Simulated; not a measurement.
**C2H2F2O: single point in a Gaussian basis**

A script is to give a single point in a Gaussian basis; the system is C2H2F2O. SMILES: O=CC(F)F.

All numbers are computed with the Python package of the program. Level of theory: B97/cc-pVDZ.

## Step 1: The structure

Bond lengths: O1–C2 1.229 Å, C2–C3 1.506 Å, C3–F4 1.359 Å, C3–F5 1.363 Å, C2–H6 1.103 Å, C3–H7 1.093 Å. Angles: O1–C2–C3 125.4°, O1–C2–H6 120.0°, C3–C2–H6 114.4°, C2–C3–F4 113.4°, C2–C3–F5 111.2°, C2–C3–H7 109.1°, F4–C3–F5 106.3°, F4–C3–H7 108.9°, F5–C3–H7 107.8°.

No structure file is read: the coordinates are typed or built in the script.

## Step 2: The script

File run_energy.py:

```python
import dft
from ase import Atoms
import numpy as np

BASIS_SET = "cc-pVDZ"

atoms = Atoms(["O", "C", "C", "F", "F", "H", "H"], positions=[
    [1.6207, 0.9789, 0.031],
    [0.8905, -0.0052, -0.0595],
    [-0.6094, 0.0059, 0.0775],
    [-1.1742, 1.1922, -0.2705],
    [-1.183, -0.94, -0.718],
    [1.3305, -1.01, -0.1736],
    [-0.8752, -0.2219, 1.113],
])
geometry = dft.Crystal.molecule_from_ase(atoms)

calc = geometry.calculation().basis(gaussian=BASIS_SET).functional(dft.LibraryFunctional("B97")).forces()
result = calc.run()
data = result.report

print("reference energy %16.6f eV" % data["reference_energy_ev"])
print("total energy     %16.6f eV" % data["free_energy_ev"])
print("occupied orbitals outside the frozen core (up, down):", data["n_occupied"], " frozen:", data["n_frozen"], " virtual:", data["n_virtual"])

state = data["mean_field"]["state"]
print(f"mean field: {state['energy']['hartree']:.7f} Ha, <S^2> = {abs(state['spin_squared']):.4f}, stability: {state.get('stability', {}).get('kind')}")

symbols = [site.symbol for site in geometry.cartesian_sites]
forces = np.array(data["forces_ev_ang"])
print("largest force", round(float(np.linalg.norm(forces, axis=1).max()), 4), "eV/A, rms", round(float(np.sqrt((forces ** 2).mean())), 4))

charges = data["charge_distribution"]
print("dipole moment", round(4.803205 * float(np.linalg.norm(charges["dipole_moment_e_ang"])), 3), "D")
print("Mulliken:", [(s, round(q, 3)) for s, q in zip(symbols, charges["mulliken_charges_e"])])
```

## Step 3: Launch

Run with:

```bash
$ python run_energy.py
```

What it wrote:

```text
reference energy     -9583.672486 eV
total energy         -9583.672486 eV
occupied orbitals outside the frozen core (up, down): [20, 20]  frozen: 0  virtual: [60, 60]
mean field: -352.1934678 Ha, <S^2> = 0.0000, stability: minimum
largest force 2.5837 eV/A, rms 0.7857
dipole moment 2.214 D
Mulliken: [('O', -0.186), ('C', 0.127), ('C', 0.399), ('F', -0.192), ('F', -0.204), ('H', 0.018), ('H', 0.037)]
```

Run time: 5.1 s. Hardware: 1 thread of Arm Neoverse V2, shared host; peak memory 0.23 GiB.

## Step 4: The run's own record

The report of the run holds:

```tsv
item	value
SCF cycles in all	17
orbitals	80
total energy (eV)	-9583.67249
```

## Step 5: The command-line twin

Run from a file, the same calculation prints its log.

File input.yaml:

```yaml
crystal:
  periodic: [false, false, false]
  atoms:
    - { symbol: O, position_ang: [1.6207, 0.9789, 0.031] }
    - { symbol: C, position_ang: [0.8905, -0.0052, -0.0595] }
    - { symbol: C, position_ang: [-0.6094, 0.0059, 0.0775] }
    - { symbol: F, position_ang: [-1.1742, 1.1922, -0.2705] }
    - { symbol: F, position_ang: [-1.183, -0.94, -0.718] }
    - { symbol: H, position_ang: [1.3305, -1.01, -0.1736] }
    - { symbol: H, position_ang: [-0.8752, -0.2219, 1.113] }
basis:
  gaussian: { orbitals: cc-pVDZ }
hamiltonian:
  xc: { name: B97 }
output:
  forces: true
```

Run with:

```bash
$ dft run input.yaml --threads 1 --pin off --max-ram 4096MiB --backend cpu --events-out ev --progress --plain --runs-dir out
```

What it wrote, cut to the lines that bear on the results:

```text
Warning: RAYON_NUM_THREADS=1 ignored (pool sized by the plan → 1); use --threads N
[...]
Functional definition: B97
[...]
      + integral(e_c_pw_opposite_spin*poly(b97_u_opposite, cos0, cos1, cos2))
734 factors; integrals over basis functions are off by at most 1.2e-3 eV
[...]
mean field -9583.67247279 eV, -352.1934673286 hartree, gradient 5.7e-5 eV, S^2 0.000000; 0 other end points of the search recorded, 0 dependent functions left out
[...]
reference -9583.67248552 eV, -352.1934677964 hartree; 20, 20 occupied and 60, 60 virtual orbitals, 734 factors
Total energy: -9583.67248552 eV, -352.1934677964 hartree
Atom 0 at     1.620700     0.978900     0.031000 Å, force    -1.433579    -1.247790    -0.156363 eV/Å
Atom 1 at     0.890500    -0.005200    -0.059500 Å, force     1.987746     1.649718     0.051671 eV/Å
Atom 2 at    -0.609400     0.005900     0.077500 Å, force    -1.064950     0.511768    -0.434572 eV/Å
Atom 3 at    -1.174200     1.192200    -0.270500 Å, force     0.375230     0.100159     0.195815 eV/Å
Atom 4 at    -1.183000    -0.940000    -0.718000 Å, force     0.287800    -0.380484    -0.086350 eV/Å
Atom 5 at     1.330500    -1.010000    -0.173600 Å, force    -0.015068    -0.552757    -0.116489 eV/Å
Atom 6 at    -0.875200    -0.221900     1.113000 Å, force    -0.137178    -0.080613     0.546288 eV/Å
Dipole moment:    -0.034541    -0.393703     0.237036 e Å
```

It took 4.8 s on 1 thread of Arm Neoverse V2, shared host; peak memory 0.16 GiB.

Script and command line differ by 0.000 meV in the energy.

## Step 6: Results

| quantity | value |
| --- | --- |
| total energy | -9583.6725 eV |
| largest force | 2.584 eV/Å |
| dipole moment | 2.21 D |

Forces reach 2.58 eV/Å, so the atoms aren't at rest. The geometry is a force-field or estimated start, not a minimum of this method, and the basis set is short of its limit.
